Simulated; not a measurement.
Input (RI-MP2/def2-TZVPPD):
A basis named .json is the Basis Set Exchange file of that set.

Input:
```yaml
crystal:
  periodic: [false, false, false]
  atoms:
    - {symbol: C, position_ang: [-0.00000000, -0.00000000, -0.48944061]}
    - {symbol: C, position_ang: [0.00000000, 0.00000000, 0.74906153]}
    - {symbol: H, position_ang: [-0.00000000, -0.00000000, -1.55772552]}
basis:
  gaussian:
    orbitals: def2-TZVPPD.json
    fitting: {mean_field: def2-universal-jkfit, correlation: def2-TZVPPD-RIFIT.json}
total_charge: -1
magnetization: {spin_polarized: false}
correlation: {method: mp2, electrons: outside_noble_gas}
```

End of the output:

```
integrals: 0.01 GiB planned
168 factors; integrals over basis functions are off by at most 8.9e-1 eV
223 factors; integrals over basis functions are off by at most 6.8e-1 eV
mean field: 0.10 GiB planned
mean field evaluation 1: about -2073.3972 eV, gradient 1.5e1 eV
mean field evaluation 2: about -2074.1963 eV, gradient 8.7e0 eV
mean field evaluation 4: about -2074.4215 eV, gradient 5.2e-1 eV
mean field evaluation 8: about -2074.4234 eV, gradient 2.1e-6 eV
mean field -2074.42337463 eV, -76.2336529230 hartree, gradient 2.1e-6 eV, S^2 0.000000; 0 other end points of the search recorded, 0 dependent functions left out
2 core orbitals not correlated
reference -2074.42337463 eV, -76.2336529230 hartree; 5, 5 occupied and 84, 84 virtual orbitals, 223 factors
second order -8.54652445 eV of doubles, -0.00000000 eV of singles
Total energy: -2082.96989908 eV, -76.5477319033 hartree
```

It need not be the lowest isomer of its formula. Whether it binds its extra electron was not tested at this geometry.
